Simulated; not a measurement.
We consider cubic ReO₃, described by PBEsol+SOC (plane waves, PAW).

Run with plane-wave cutoff 520 eV, 14×14×14 k mesh, Fermi–Dirac smearing 0.05 eV, PAW data made under PBE.

Cell (relaxed at this level):

```yaml
crystal:
  lattice:
    - [3.74651, 0.00000, 0.00000]
    - [0.00000, 3.74651, 0.00000]
    - [0.00000, 0.00000, 3.74651]
  atoms:
    - { symbol: Re, position: [0.00000, 0.00000, 0.00000] }
    - { symbol: O, position: [0.50000, 0.00000, 0.00000] }
    - { symbol: O, position: [0.00000, 0.50000, 0.00000] }
    - { symbol: O, position: [0.00000, 0.00000, 0.50000] }
```

**Question.** Give the computed bulk modulus and pressure derivative B′ of the bulk modulus.

**Answer.** 
- bulk modulus: 258 GPa
- pressure derivative B′ of the bulk modulus: 4.6

The run finds no gap.

The computed numbers hold no vibrational or temperature effects.

The result took around 11 core-minutes (rough).
